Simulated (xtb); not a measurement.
ammonia (H₃N), singlet, geometry from GFN2-xTB. Base run: GFN2-xTB (xtb).

Input for xtb:
```
$ xtb mol.xyz --gfn 2 --chrg 0 --uhf 0 --json

# file mol.xyz
4

N     -0.00088861     0.00220129     0.11002386
H      0.01587655     0.93846578    -0.27548989
H      0.81249024    -0.48875726    -0.24050098
H     -0.82214652    -0.46511757    -0.25417613
```

The base run was repeated with changes; each row names its change, and settings that it needs were set with it.

| change | ΔE vs base (kcal/mol) | SCF cycles |
|---|---|---|
| base | 0.000 | 8 |
| charge = 1; multiplicity = 4 | 758.8 | 9 |
| charge = 2; multiplicity = 1 | 1028.9 | 24 |
| charge = -1; multiplicity = 2 | 133.4 | 8 |
| charge = 0; multiplicity = 3 | 303.9 | 9 |
| charge = 1; multiplicity = 2 | 379.0 | 9 |

All states are at the same geometry, so the differences are vertical. In GFN-xTB differences between charges lack an empirical shift and aren't ionisation energies, and spin states lack spin polarisation.
